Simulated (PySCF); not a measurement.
# Peak assignment

Atom-mapped SMILES (the numbers label the heavy atoms): `[CH:1]#[C:2][CH2:3][CH2:4][CH3:5]` (H(Xn): hydrogen on atom n).

No solvent, single conformer, rapidly exchanging positions averaged, relativity neglected. PBE0/pcSseg-1 with gauge-including orbitals; B3LYP/pcJ-1 coupling constants (without the spin–dipole term); geometry: PBE0-D3(BJ)/def2-SVP; PySCF.

Chemical shifts δ = σref − σ; ¹³C (184.41 ppm), ¹H (31.27 ppm) against TMS, all at this level.

(1) Assign these signals to the numbered atoms. ¹³C{¹H} NMR (computed): δ 87.3, 73.8, 26.4, 23.0, 16.1.

(2) Assign these signals to the numbered atoms. ¹H NMR (400 MHz, computed): δ 1.96 (td, J = 8.1, 4.1 Hz, 2H), 1.79 (t, J = 4.1 Hz, 1H), 1.46 (sext, J = 8.2 Hz, 2H), 0.93 (t, J = 8.3 Hz, 3H).

Answers

(1) 
87.3 → C2, alkyne carbon: sp carbons lie upfield of alkene carbons because the cylindrical π system leaves one tensor component strongly shielded
73.8 → C1, terminal alkyne carbon: the triple bond shields along its axis, which puts it between sp3 and sp2 carbons
26.4 → C4, sp3 CH2: saturated and bonded to C and H only
23.0 → C3, propargylic sp3 CH2: a saturated carbon with 2 carbon neighbours and no heteroatom attached
16.1 → C5, methyl carbon: aliphatic region, no heteroatom directly attached

(2) 
| δ (ppm) | atoms | environment | reason |
| --- | --- | --- | --- |
| 1.96 | H(C3) | hydrogen on a propargylic sp3 CH2 | – |
| 1.79 | H(C1) | hydrogen on a terminal alkyne carbon | it lies on the axis of the triple bond, in its shielding cone |
| 1.46 | H(C4) | hydrogen on an sp3 CH2 | – |
| 0.93 | H(C5) | hydrogen on a methyl carbon | far from electronegative atoms and π systems |

Multiplet labels drop couplings under 1 Hz and merge nearly equal ones. Unscaled 3J(H,H) at this level run about 10 % above measured values. Shifts are as computed. Against solution values, carbons near 30 ppm lie about +2 ppm off and those near 130 ppm about +5 ppm. Of 1211 compounds with measured shifts, 218 miss one by over three times the rms of a fit or turn the order of signals round; such compounds aren't used in these exercises. Chain 3J(H,H) values assume equally populated staggered rotamers: (2 J gauche + J anti)/3.

Wall time of the runs with 13 atoms in the input: PBE0/pcSseg-1 NMR shielding, 12 s; B3LYP/pcJ-1 indirect spin-spin coupling, 33 s. They ran on one thread (processor not recorded). The times give a sense of scale, and aren't a controlled comparison.
